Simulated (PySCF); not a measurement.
Species: C5H10N (doublet state).
Cartesian coordinates in Å at the GFN2-xTB level; atoms count from 1:
```xyz
16
C5H10N angstrom
C      2.1064    0.0627    0.1034
C      0.6532   -0.2930    0.4233
C     -0.2042   -0.6524   -0.8101
C     -1.6056   -0.2410   -0.3641
C     -1.3037    0.9246    0.5952
N     -0.0025    0.7555    1.1121
H      2.6023   -0.7837   -0.3656
H      2.6312    0.3276    1.0165
H      2.1368    0.9139   -0.5724
H      0.6747   -1.1579    1.1124
H      0.1195   -0.0490   -1.6605
H     -0.1293   -1.7042   -1.0782
H     -2.0841   -1.0549    0.1836
H     -2.2512    0.0523   -1.1892
H     -2.0193    1.0200    1.4202
H     -1.3316    1.8885    0.0617
```

The hyperfine couplings belong to this conformer and change with its torsions.

Identity: `C[C@@H]1CCC[N]1` [radical].

Level of theory: UKS B3LYP, pcH-1 on C H N, non-relativistic, mean-field spin-orbit, GIAO in PySCF. The structure is a single GFN2-xTB conformer in the gas phase; no vibrational or solvent corrections. A GFN2-xTB geometry isn't a minimum of the functional, and hyperfine couplings can be far from their values at a DFT geometry. Stability of the SCF solution: not tested.

(1) Where do the isotropic ENDOR lines of N6, H16, H10, H15, H14, H12, H11 and H13 fall at 347.4 mT, to first order?

(2) Which pairs are centred on the nuclear Larmor frequency, and which on half the coupling?

(3) At what field would the lower line of H15 fall to zero frequency?

Answers

(1) ν± = |νn ± a/2|, one line for each electron-spin manifold; νn = |g_N| × 7.62259 MHz/T × B.

| nuclei | isotope | g_N | νn (MHz) | a_iso (MHz) | lower line (MHz) | upper line (MHz) |
| --- | --- | --- | --- | --- | --- | --- |
| N6 | 14N | 0.4038 | 1.07 | 33.35 | 15.60 | 17.74 |
| H16 | 1H | 5.5857 | 14.79 | 176.22 | 73.32 | 102.90 |
| H10 | 1H | 5.5857 | 14.79 | 172.47 | 71.44 | 101.02 |
| H15 | 1H | 5.5857 | 14.79 | 101.67 | 36.05 | 65.63 |
| H14 | 1H | 5.5857 | 14.79 | -1.82 | 13.88 | 15.70 |
| H12 | 1H | 5.5857 | 14.79 | -1.71 | 13.94 | 15.65 |
| H11 | 1H | 5.5857 | 14.79 | -1.33 | 14.13 | 15.46 |
| H13 | 1H | 5.5857 | 14.79 | -0.71 | 14.44 | 15.15 |

(2) Centred on νn, since |a| < 2νn: H14, H12, H11 and H13. Centred on |a|/2 and split by 2νn: N6, H16, H10 and H15.

(3) Where νn = |a|/2, that is B = 50.84 MHz/(5.5857 × 7.62259 MHz/T) = 1190 mT, as far as first order holds there.

The Mulliken spin populations are largest on N6 (+0.88), H10 (+0.08), H16 (+0.08) and C5 (-0.07). N6 is the only atom above +0.15.

Timing: the PySCF run behind this (16 atoms in its input) took 57 s of wall time on one thread of Intel Xeon Platinum 8488C, with a peak memory of 1 GiB. The host was shared with other jobs.
